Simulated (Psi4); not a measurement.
**CHClF2 (difluorochloromethane) at TPSSh/6-311+G(d,p)**

Aim: the vertical singlet–triplet gap of CHClF2 (difluorochloromethane) at TPSSh/6-311+G**, from 2 runs. 

Program for the calculation: Psi4 1.11.

2 further runs of the same task are left out: 2 set aside as unsound or not needed.

### 1 The structure to begin with

CHClF2: 5 atoms, total charge 0, spin state singlet. SMILES: `FC(F)Cl`. The coordinates come from a PBE0-D4/def2-TZVP relaxation.

Bond lengths: F1–C2 1.334 Å, C2–F3 1.334 Å, C2–Cl4 1.763 Å, C2–H5 1.090 Å. Angles: F1–C2–F3 108.3°, F1–C2–Cl4 109.7°, F3–C2–Cl4 109.7°, F1–C2–H5 110.0°, F3–C2–H5 110.0°, Cl4–C2–H5 109.0°.

### 2 The energy at TPSSh/6-311+G(d,p)

Contents of chclf2.xyz:

```xyz
5
CHClF2
F      0.038900    -0.568100     1.222300
C      0.109400     0.023600     0.028300
F      0.844200    -0.745900    -0.776900
Cl    -1.511000     0.208900    -0.640800
H      0.568600     1.007800     0.125800
```

Contents of chclf2.py:

```python
import psi4

psi4.set_memory('1600 MB')
psi4.set_num_threads(1)
psi4.core.set_output_file('output.dat', False)

with open('chclf2.xyz') as f:
    atoms = ''.join(f.readlines()[2:])
m = psi4.geometry('0 1\n' + atoms + 'symmetry c1')

psi4.set_options({
    'basis': '6-311+G**',
    'reference': 'rks',
    'puream': True,
    'e_convergence': 1e-09,
    'd_convergence': 1e-08,
    'scf_type': 'pk',
    'dft_radial_points': 99,
    'dft_spherical_points': 590,
})

e, wfn = psi4.energy("TPSSH", return_wfn=True)
print('E =', round(e, 9))
```

Run with:

```bash
$ python chclf2.py
```

output.dat:

```text
[...]
  Running in c1 symmetry.
[...]
  Nuclear repulsion =  168.406744960820134
[...]
  Multiplicity = 1
[...]
  Nalpha       = 21
  Nbeta        = 21
[...]
    Number of basis functions: 102
[...]
   @RKS iter   1:  -698.62406592336401   -1.08146e-01   4.27672e-03 ADIIS/DIIS
[...]
   @RKS iter  11:  -698.68255239880023   -1.13687e-12   4.89966e-09 DIIS
[...]
    Orbital Energies [Eh]
    ---------------------
    Doubly Occupied:
       1A   -101.419258     2A    -24.645368     3A    -24.645327
       4A    -10.349187     5A     -9.409278     6A     -7.160148
       7A     -7.149290     8A     -7.149141     9A     -1.283754
      10A     -1.220372    11A     -0.864690    12A     -0.690103
      13A     -0.581010    14A     -0.571317    15A     -0.536097
      16A     -0.440668    17A     -0.433930    18A     -0.417342
      19A     -0.370998    20A     -0.328946    21A     -0.327991
[...]
  @RKS Final Energy:  -698.68255239880023
   => Energetics <=
    Nuclear Repulsion Energy =            168.4067449608201343
    One-Electron Energy =               -1300.3124512888421123
    Two-Electron Energy =                 482.9026046003843931
    DFT Exchange-Correlation Energy =     -49.6794506711625985
    Empirical Dispersion Energy =           0.0000000000000000
    VV10 Nonlocal Energy =                  0.0000000000000000
    Total Energy =                       -698.6825523988002260
[...]
 Multipole Moments:
 ------------------------------------------------------------------------------------
     Multipole            Electronic (a.u.)      Nuclear  (a.u.)        Total (a.u.)
 ------------------------------------------------------------------------------------
 L = 1.  Multiply by 2.5417464519 to convert [e a0] to [Debye]
 Dipole X            :         -0.1339198            0.3419783            0.2080585
 Dipole Y            :         -1.0770312            1.6382840            0.5612528
 Dipole Z            :          0.0416385           -0.0079884            0.0336501
 Magnitude           :                                                    0.5995209
[...]
```

The script printed:

```text
E = -698.682552399
```

Wall time 49 s (1 thread of Intel Xeon Platinum 8259CL at 2.50GHz (Skylake/Cascade Lake), shared host); peak memory 0.7 GiB.

### 3 The triplet: energy and forces at UTPSSh/6-311+G(d,p)

Contents of job.inp:

```
memory 1600 mb

molecule {
  0 3
  F
  C 1 R2
  F 2 R3 1 A3
  Cl 2 R4 3 A4 1 D4
  H 2 R5 3 A5 1 D5

  R2 = 1.334434
  R3 = 1.334319
  A3 = 108.25988
  R4 = 1.762875
  A4 = 109.74064
  D4 = -119.74614
  R5 = 1.090422
  A5 = 110.03349
  D5 = 120.27493
  symmetry c1
  no_reorient
  no_com
}

set globals {
  reference uks
  puream true
  e_convergence 1e-09
  d_convergence 1e-08
  scf_type pk
  dft_radial_points 99
  dft_spherical_points 590
  maxiter 100
}

e, wfn = gradient("tpssh/6-311+G**", return_wfn=True)
oeprop(wfn, "MULLIKEN_CHARGES", "DIPOLE", "QUADRUPOLE", title="TPSSH")
```

Run with:

```bash
$ psi4 -i job.inp -o job.out -n 1
```

job.out:

```text
[...]
  Running in c1 symmetry.
[...]
  Nuclear repulsion =  168.406760218240436
[...]
  Multiplicity = 3
[...]
  Nalpha       = 22
  Nbeta        = 20
[...]
    Number of basis functions: 102
[...]
   @UKS iter   1:  -698.30456739686053    2.11354e-01   5.06764e-03 ADIIS/DIIS
[...]
   @UKS iter  16:  -698.41352427589641   -2.23963e-11   7.62111e-09 DIIS
[...]
   @S^2 Observed:                2.004221154E+00
[...]
    Orbital Energies [Eh]
    ---------------------
    Alpha Occupied:
       1A   -101.500842     2A    -24.631106     3A    -24.631076
       4A    -10.269262     5A     -9.484901     6A     -7.243198
       7A     -7.228117     8A     -7.220685     9A     -1.268599
      10A     -1.205758    11A     -0.923311    12A     -0.694211
      13A     -0.573400    14A     -0.556574    15A     -0.550638
      16A     -0.446224    17A     -0.435190    18A     -0.416797
      19A     -0.408003    20A     -0.375077    21A     -0.374340
      22A     -0.078143
    Alpha Virtual:
      23A     -0.003144    24A      0.026578    25A      0.034873
[...]
  @UKS Final Energy:  -698.41352427589641
   => Energetics <=
    Nuclear Repulsion Energy =            168.4067602182404357
    One-Electron Energy =               -1299.4969633183382030
    Two-Electron Energy =                 482.3709769423800822
    DFT Exchange-Correlation Energy =     -49.6942981181786365
    Empirical Dispersion Energy =           0.0000000000000000
    VV10 Nonlocal Energy =                  0.0000000000000000
    Total Energy =                       -698.4135242758962931
[...]
  -Total Gradient:
     Atom            X                  Y                   Z
    ------   -----------------  -----------------  -----------------
       1        0.005145505340    -0.000129111401     0.028332871850
       2        0.115167203700     0.066862266746     0.048403337828
       3        0.005149858550     0.026929011440    -0.009023021907
       4       -0.139847028093    -0.084796890969    -0.061300082956
       5        0.014318408137    -0.008863239495    -0.006411668138
[...]
 Multipole Moments:
 ------------------------------------------------------------------------------------
     Multipole            Electronic (a.u.)      Nuclear  (a.u.)        Total (a.u.)
 ------------------------------------------------------------------------------------
 L = 1.  Multiply by 2.5417464519 to convert [e a0] to [Debye]
 Dipole X            :          0.7956131           -1.0749168           -0.2793037
 Dipole Y            :         -0.7168769            1.0395051            0.3226282
 Dipole Z            :         -0.5181169            0.7516444            0.2335275
 Magnitude           :                                                    0.4864511
 L = 2.  Multiply by 1.3450342976 to convert [e a0^2] to [Debye ang]
 Quadrupole XX       :       -103.4353945           81.4379369          -21.9974576
 Quadrupole XY       :        -66.5172888           64.1119892           -2.4052996
[...]
  Mulliken Charges: (a.u.)
   Center  Symbol    Alpha    Beta     Spin     Total
       1     F     4.54567  4.53825  0.00742 -0.08392
       2     C     3.39331  2.95796  0.43535 -0.35126
       3     F     4.54561  4.53819  0.00741 -0.08380
       4    CL     9.07026  7.61889  1.45137  0.31084
       5     H     0.44515  0.34671  0.09844  0.20814
   Total alpha = 22.00000, Total beta = 20.00000, Total charge =  0.00000
    Psi4 run time: 0:01:49.91
```

It took 1.9 min on 1 thread of Intel Xeon Platinum 8259CL at 2.50GHz (Skylake/Cascade Lake), shared host; peak memory 0.71 GiB.

### 4 Summary of results

Level: TPSSh/6-311+G**.

| quantity | value |
| --- | --- |
| singlet: total energy | -698.68255 Eh |
| singlet: dipole moment | 1.52 D |
| singlet: HOMO energy | -8.93 eV |
| singlet: LUMO energy | -0.35 eV |
| singlet: HOMO–LUMO gap | 8.58 eV |
| triplet: total energy | -698.41352 Eh |
| triplet: dipole moment | 1.24 D |
| triplet: HOMO energy (highest over α and β) | -2.13 eV |
| triplet: ⟨S²⟩ | 2.004 |
| triplet: largest force on an atom | 8.981 eV/Å |
| vertical energy of the triplet above the singlet | 7.321 eV |

What this shows: At this shape the triplet lies 7.32 eV (169 kcal/mol) above the singlet.
